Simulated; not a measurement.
Born–Oppenheimer molecular dynamics of BFH3N (6 atoms, charge 0, multiplicity 1). It starts at the highest image of a converged band. Of that band: Neighbouring images differ by up to 2.5 eV, so the band resolves the path poorly. A vibrational analysis at the climbing image gives one clearly imaginary mode, 721i cm⁻¹: a first-order saddle point.

The calculation used RKS PBE0-D4/def2-SVP.

```yaml
ensemble: NVE (velocity Verlet)
time_step: 0.5 fs
steps_asked: 200
starting_velocities_drawn_for: 100 K
seed: 3623
```

Frames 0.5 fs apart, positions in Å, forces in eV/Å.

Velocities at 70 fs (Å/ps):

```
B -2.15 1.51 -5.09
F 2.08 -1.62 4.89
H 7.11 1.61 2.01
N -1.31 0.87 -2.23
H 1.97 -0.34 -4.01
H -6.93 0.99 -4.56
```

```xyz
6
Properties=species:S:1:pos:R:3:forces:R:3 time_fs=70 energy_less_start_eV=-0.010 T=120
B 0.073 0.479 -1.024 -0.12 -0.10 0.21
F 0.674 -0.484 1.473 -0.03 0.01 -0.03
H 1.175 -0.025 0.831 -0.03 0.05 -0.16
N -1.236 0.087 -0.914 0.02 -0.56 1.05
H -1.498 -0.427 -0.054 0.45 0.33 -0.40
H -2.037 0.199 -1.506 -0.29 0.27 -0.66
6
Properties=species:S:1:pos:R:3:forces:R:3 time_fs=70.5 energy_less_start_eV=-0.012 T=124
B 0.072 0.480 -1.026 -0.11 -0.10 0.21
F 0.675 -0.485 1.475 0.07 0.10 -0.15
H 1.178 -0.024 0.831 -0.14 -0.04 -0.05
N -1.237 0.087 -0.915 -0.11 -0.51 0.89
H -1.497 -0.427 -0.056 0.42 0.30 -0.35
H -2.041 0.200 -1.509 -0.14 0.24 -0.54
6
Properties=species:S:1:pos:R:3:forces:R:3 time_fs=71 energy_less_start_eV=-0.015 T=129
B 0.071 0.480 -1.029 -0.10 -0.09 0.21
F 0.676 -0.486 1.478 0.16 0.18 -0.27
H 1.182 -0.024 0.832 -0.23 -0.12 0.07
N -1.238 0.087 -0.916 -0.25 -0.41 0.64
H -1.494 -0.426 -0.059 0.37 0.23 -0.25
H -2.045 0.201 -1.513 0.04 0.21 -0.39
6
Properties=species:S:1:pos:R:3:forces:R:3 time_fs=71.5 energy_less_start_eV=-0.016 T=131
B 0.070 0.481 -1.031 -0.09 -0.09 0.21
F 0.677 -0.487 1.480 0.23 0.25 -0.37
H 1.184 -0.023 0.833 -0.30 -0.18 0.15
N -1.239 0.088 -0.917 -0.39 -0.29 0.33
H -1.491 -0.425 -0.063 0.31 0.14 -0.10
H -2.049 0.203 -1.519 0.24 0.17 -0.23
6
Properties=species:S:1:pos:R:3:forces:R:3 time_fs=72 energy_less_start_eV=-0.016 T=131
B 0.068 0.482 -1.034 -0.08 -0.09 0.20
F 0.678 -0.487 1.482 0.28 0.29 -0.43
H 1.186 -0.023 0.834 -0.35 -0.23 0.21
N -1.239 0.088 -0.918 -0.50 -0.15 0.01
H -1.487 -0.423 -0.068 0.23 0.04 0.06
H -2.052 0.206 -1.524 0.43 0.13 -0.06
6
Properties=species:S:1:pos:R:3:forces:R:3 time_fs=72.5 energy_less_start_eV=-0.014 T=128
B 0.067 0.482 -1.036 -0.07 -0.08 0.20
F 0.680 -0.488 1.485 0.29 0.31 -0.45
H 1.187 -0.024 0.836 -0.37 -0.24 0.23
N -1.240 0.088 -0.918 -0.57 0.00 -0.30
H -1.482 -0.421 -0.071 0.14 -0.08 0.24
H -2.055 0.208 -1.530 0.58 0.10 0.08
6
Properties=species:S:1:pos:R:3:forces:R:3 time_fs=73 energy_less_start_eV=-0.013 T=125
B 0.066 0.483 -1.038 -0.07 -0.08 0.19
F 0.681 -0.489 1.487 0.27 0.29 -0.43
H 1.187 -0.025 0.838 -0.35 -0.23 0.21
N -1.241 0.088 -0.919 -0.59 0.13 -0.57
H -1.477 -0.419 -0.075 0.06 -0.18 0.40
H -2.056 0.211 -1.536 0.68 0.06 0.20
6
Properties=species:S:1:pos:R:3:forces:R:3 time_fs=73.5 energy_less_start_eV=-0.012 T=124
B 0.065 0.484 -1.040 -0.07 -0.07 0.19
F 0.682 -0.489 1.489 0.22 0.25 -0.38
H 1.187 -0.026 0.841 -0.30 -0.18 0.16
N -1.242 0.088 -0.920 -0.55 0.24 -0.75
H -1.472 -0.418 -0.077 -0.02 -0.26 0.52
H -2.055 0.214 -1.542 0.72 0.03 0.27
6
Properties=species:S:1:pos:R:3:forces:R:3 time_fs=74 energy_less_start_eV=-0.013 T=125
B 0.064 0.484 -1.043 -0.08 -0.07 0.18
F 0.683 -0.490 1.491 0.15 0.18 -0.29
H 1.185 -0.028 0.844 -0.22 -0.12 0.07
N -1.243 0.088 -0.921 -0.47 0.31 -0.84
H -1.466 -0.417 -0.079 -0.08 -0.31 0.58
H -2.053 0.217 -1.546 0.69 0.01 0.30
6
Properties=species:S:1:pos:R:3:forces:R:3 time_fs=74.5 energy_less_start_eV=-0.015 T=129
B 0.062 0.485 -1.045 -0.08 -0.07 0.18
F 0.684 -0.490 1.493 0.06 0.10 -0.18
H 1.183 -0.030 0.847 -0.13 -0.03 -0.04
N -1.245 0.089 -0.922 -0.34 0.33 -0.81
H -1.462 -0.417 -0.079 -0.12 -0.32 0.57
H -2.049 0.220 -1.550 0.60 0.00 0.28
6
Properties=species:S:1:pos:R:3:forces:R:3 time_fs=75 energy_less_start_eV=-0.018 T=135
B 0.061 0.485 -1.047 -0.09 -0.07 0.18
F 0.686 -0.491 1.495 -0.04 0.01 -0.05
H 1.181 -0.033 0.851 -0.02 0.06 -0.16
N -1.246 0.089 -0.923 -0.17 0.29 -0.68
H -1.457 -0.418 -0.077 -0.14 -0.28 0.49
H -2.043 0.223 -1.554 0.46 -0.01 0.22
6
Properties=species:S:1:pos:R:3:forces:R:3 time_fs=75.5 energy_less_start_eV=-0.020 T=140
B 0.060 0.486 -1.049 -0.09 -0.08 0.18
F 0.687 -0.492 1.497 -0.14 -0.07 0.06
H 1.179 -0.035 0.854 0.07 0.14 -0.28
N -1.247 0.089 -0.925 0.04 0.22 -0.44
H -1.452 -0.420 -0.074 -0.14 -0.21 0.35
H -2.037 0.227 -1.556 0.27 0.00 0.13
```

Of the whole run (100 fs, mean temperature of the second half 138 K): The conserved energy stayed within 0.075 meV per atom of its start (net change 0.041 meV per atom), so the integration is sound. The kinetic energy rose, since the run started high on the potential surface and went downhill. It ends in pieces (BH2N + FH), so much of that is their flight and rotation, not heat. A run of 0.1 ps of so small a system gives no equilibrium averages. The orbitals stay closed-shell, which can raise the energy where a bond breaks towards radicals; this wasn't checked here.

The run took 3.9 min on 1 thread of Arm Neoverse V1, on a shared host, peak memory 0.099 GiB.
